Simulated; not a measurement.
A nudged elastic band was laid between two geometries of AlH3O + H2 (7 atoms, charge 0, multiplicity 1).

These are results of an electronic-structure code, RKS r2SCAN-D4/def2-mTZVP, not measurements.

```json
{"movable images": "5", "climbing image": "yes", "spring": "5.0 eV/Å²", "optimiser": "quadratic models (default)", "start path": "through a guess of the saddle point", "force threshold": "0.05 eV/Å", "iteration limit": "60", "end points": "relaxed"}
```

Initial state:

```xyz
7
Properties=species:S:1:pos:R:3
Al -0.054 -0.249 0.197
O -0.072 -0.728 1.835
H -0.895 -0.804 2.328
H 1.372 -0.195 -0.477
H -1.416 0.046 -0.562
H 0.063 2.521 0.581
H 0.241 2.258 1.255
```

Final state:

```xyz
7
Properties=species:S:1:pos:R:3
Al 0.027 0.471 -0.133
O 0.006 0.127 1.874
H -0.833 -0.295 2.116
H 1.347 -0.277 -0.618
H -1.392 -0.226 -0.414
H 0.063 2.070 -0.011
H 0.019 0.977 2.341
```

Which bonds break or form, and what moves?

Bonds broken: H6–H7. Bonds formed: Al1–H6, O2–H7. AlH3O + H2 becomes AlH5O.

Give the energies along the band, and the barrier.

The run converged. The highest image is number 4 of 0 to 6, 1.02 eV above the first end and 0.62 eV above the last; the last end lies 0.40 eV above the first. A vibrational analysis at the climbing image gives one clearly imaginary mode, 1200i cm⁻¹: a first-order saddle point. The orbitals stay closed-shell, which can raise the energy where a bond breaks towards radicals; this wasn't checked here.

```csv
image,path coordinate (Å),energy (eV),H6–H7 (Å),Al1–H6 (Å),O2–H7 (Å)
0,0.00,0.00,0.74,2.80,3.06
1,0.45,0.01,0.75,2.57,2.62
2,0.89,0.11,0.75,2.32,2.21
3,1.34,0.47,0.79,2.01,1.74
4,1.79,1.02,1.06,1.78,1.25
5,2.40,0.54,1.82,1.63,0.98
6,3.02,0.40,2.59,1.60,0.97
```

What is the geometry of the highest image?


```xyz
7
Properties=species:S:1:pos:R:3
Al 0.012 0.219 0.016
O 0.026 -0.003 1.882
H -0.818 -0.231 2.299
H 1.398 -0.120 -0.663
H -1.416 -0.073 -0.610
H 0.040 1.860 0.700
H -0.004 1.195 1.531
```

What are the harmonic wavenumbers there?

1200i, 439, 483, 575, 662, 755, 765, 790, 1032, 1430, 1675, 1875, 1943, 1968, 3800 cm⁻¹.

Time of the run: 77 s on 1 thread of AMD EPYC 7R43 64-Core Processor (Zen 3) (shared host), peak memory 0.13 GiB.
